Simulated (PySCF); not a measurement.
CH4, triplet, at the geometry of the source list (a higher spin typed on purpose: for a closed-shell molecule this is an excited state), with bond 5-1 at 1.4 times its length; CASSCF(6,5)/def2-SVP (PySCF).

PySCF was given this input:
```python
from pyscf import gto, scf, mcscf
import numpy

mol = gto.M(
    atom='''
C     0.000200   -0.000100    0.000200
H    -0.723600   -0.299900   -0.746500
H     0.098000    1.077800   -0.006500
H    -0.332600   -0.326400    0.976900
H     1.341120   -0.631780   -0.313820
''',
    basis='def2-svp',
    charge=0,
    spin=2,
    verbose=4,
)

mf = scf.ROHF(mol)
mf.kernel()
mc = mcscf.CASSCF(mf, 5, 6)
mc.fix_spin_(ss=2.0)
mc.kernel()
occ = numpy.linalg.eigvalsh(mc.fcisolver.make_rdm1(mc.ci, mc.ncas, mc.nelecas))[::-1]
ss = mc.fcisolver.spin_square(mc.ci, mc.ncas, mc.nelecas)[0]
print('natural occupations', occ.round(4), ' <S^2>', round(ss, 4))
```

What the program printed (banner, timings and long lists left out):

```
PySCF version 2.14.0

[INPUT] verbose = 4
[INPUT] num. atoms = 5
[INPUT] num. electrons = 10
[INPUT] charge = 0
[INPUT] spin (= nelec alpha-beta = 2S) = 2
[INPUT] symmetry False subgroup None
[INPUT] Mole.unit = angstrom
[INPUT] Symbol           X                Y                Z      unit          X                Y                Z       unit  Magmom
[...]
nuclear repulsion = 12.5382794602186
number of shells = 18
number of NR pGTOs = 52
number of NR cGTOs = 34
basis = def2-svp
ecp = {}

******** <class 'pyscf.scf.rohf.ROHF'> ********
method = ROHF
initial guess = minao
damping factor = 0
level_shift factor = 0
DIIS = <class 'pyscf.scf.diis.CDIIS'>
diis_start_cycle = 1
diis_space = 8
diis_damp = 0
SCF conv_tol = 1e-09
SCF conv_tol_grad = None
SCF max_cycles = 50
direct_scf = True
direct_scf_tol = 1e-13
num. doubly occ = 4  num. singly occ = 2
Set gradient conv threshold to 3.16228e-05
init E= -39.7599541354199
[...]
cycle= 1 E= -39.8628764081038  delta_E= -0.103  |g|= 0.221  |ddm|= 4.36
[...]
cycle= 2 E= -39.9054817302877  delta_E= -0.0426  |g|= 0.108  |ddm|= 2.78
[...]
cycle= 3 E= -39.910344801554  delta_E= -0.00486  |g|= 0.027  |ddm|= 0.129
[...]
cycle= 4 E= -39.9113089574151  delta_E= -0.000964  |g|= 0.00789  |ddm|= 0.239
[...]
cycle= 5 E= -39.9113581521119  delta_E= -4.92e-05  |g|= 0.00197  |ddm|= 0.0858
[...]
cycle= 6 E= -39.9113648775054  delta_E= -6.73e-06  |g|= 0.00089  |ddm|= 0.0644
[...]
cycle= 7 E= -39.9113663202839  delta_E= -1.44e-06  |g|= 0.000127  |ddm|= 0.0203
[...]
cycle= 8 E= -39.911366346763  delta_E= -2.65e-08  |g|= 2.22e-05  |ddm|= 0.00231
[...]
cycle= 9 E= -39.9113663471562  delta_E= -3.93e-10  |g|= 4.69e-06  |ddm|= 7.5e-05
[...]
Extra cycle  E= -39.9113663471787  delta_E= -2.25e-11  |g|= 1.59e-06  |ddm|= 8.95e-05
converged SCF energy = -39.9113663471787

******** <class 'pyscf.mcscf.mc1step.CASSCF'> ********
CAS (4e+2e, 5o), ncore = 2, nvir = 27
max_cycle_macro = 50
max_cycle_micro = 4
conv_tol = 1e-07
conv_tol_grad = None
orbital rotation max_stepsize = 0.02
orbital rotation threshold for CI restart = 0.01
augmented hessian ah_max_cycle = 30
augmented hessian ah_conv_tol = 1e-12
augmented hessian ah_linear dependence = 1e-14
augmented hessian ah_level shift = 1e-08
augmented hessian ah_start_tol = 2.5
augmented hessian ah_start_cycle = 3
augmented hessian ah_grad_trust_region = 3
kf_trust_region = 3
kf_interval = 4
ci_response_space = 4
ci_grad_trust_region = 3
with_dep4 0
natorb = False
canonicalization = True
[...]
CASCI E = -39.9116622411239  S^2 = 2.0000000
[...]
macro iter  40 ( 25 JK    4 micro), CASSCF E = -39.9274109096862  dE = -3.13928565e-06  S^2 = 2.0000000
               |grad[o]|=0.00255  |grad[c]|=0.000183  |ddm|=0.000113  |maxRot[o]|=0.0153
macro iter  41 ( 11 JK    2 micro), CASSCF E = -39.9274109912751  dE = -8.15889507e-08  S^2 = 2.0000000
               |grad[o]|=0.00197  |grad[c]|=0.00049  |ddm|=8.86e-05  |maxRot[o]|=8.31e-05
macro iter  42 ( 25 JK    4 micro), CASSCF E = -39.9274127267404  dE = -1.73546528e-06  S^2 = 2.0000000
               |grad[o]|=0.00194  |grad[c]|=0.000226  |ddm|=4.6e-05  |maxRot[o]|=0.0152
macro iter  43 ( 11 JK    2 micro), CASSCF E = -39.9274128200276  dE = -9.32871629e-08  S^2 = 2.0000000
               |grad[o]|=0.00178  |grad[c]|=0.000533  |ddm|=2.09e-05  |maxRot[o]|=0.000107
macro iter  44 ( 25 JK    4 micro), CASSCF E = -39.9274145330221  dE = -1.71299455e-06  S^2 = 2.0000000
               |grad[o]|=0.00175  |grad[c]|=0.000203  |ddm|=4.85e-05  |maxRot[o]|=0.0165
macro iter  45 ( 11 JK    2 micro), CASSCF E = -39.9274146275744  dE = -9.45522984e-08  S^2 = 2.0000000
               |grad[o]|=0.00173  |grad[c]|=0.000557  |ddm|=3.66e-05  |maxRot[o]|=0.000109
macro iter  46 ( 25 JK    4 micro), CASSCF E = -39.9274167633940  dE = -2.13581954e-06  S^2 = 2.0000000
               |grad[o]|=0.00169  |grad[c]|=0.000212  |ddm|=4.98e-05  |maxRot[o]|=0.0172
macro iter  47 ( 11 JK    2 micro), CASSCF E = -39.9274168593804  dE = -9.59864010e-08  S^2 = 2.0000000
               |grad[o]|=0.00167  |grad[c]|=0.000569  |ddm|=3.83e-05  |maxRot[o]|=0.000117
macro iter  48 ( 25 JK    4 micro), CASSCF E = -39.9274194038942  dE = -2.54451389e-06  S^2 = 2.0000000
               |grad[o]|=0.00163  |grad[c]|=0.000217  |ddm|=4.96e-05  |maxRot[o]|=0.0176
macro iter  49 ( 11 JK    2 micro), CASSCF E = -39.9274194976847  dE = -9.37904900e-08  S^2 = 2.0000000
               |grad[o]|=0.00161  |grad[c]|=0.000575  |ddm|=3.95e-05  |maxRot[o]|=0.00012
macro iter  50 ( 25 JK    4 micro), CASSCF E = -39.9274224382167  dE = -2.94053199e-06  S^2 = 2.0000000
               |grad[o]|=0.00157  |grad[c]|=0.00022  |ddm|=4.88e-05  |maxRot[o]|=0.0178
1-step CASSCF not converged,  50 macro (983 JK 183 micro) steps
CASSCF canonicalization
Density matrix diagonal elements [1.994435   1.98715042 1.00043636 0.99980513 0.01817308]
CASSCF energy = -39.9274224382167
CASCI E = -39.9274224382167  E(CI) = -9.45372551032013  S^2 = 2.0000000
natural occupations [1.9999 1.9817 1.0005 0.9998 0.0181]  <S^2> 2.0
```

Convergence was not reached.
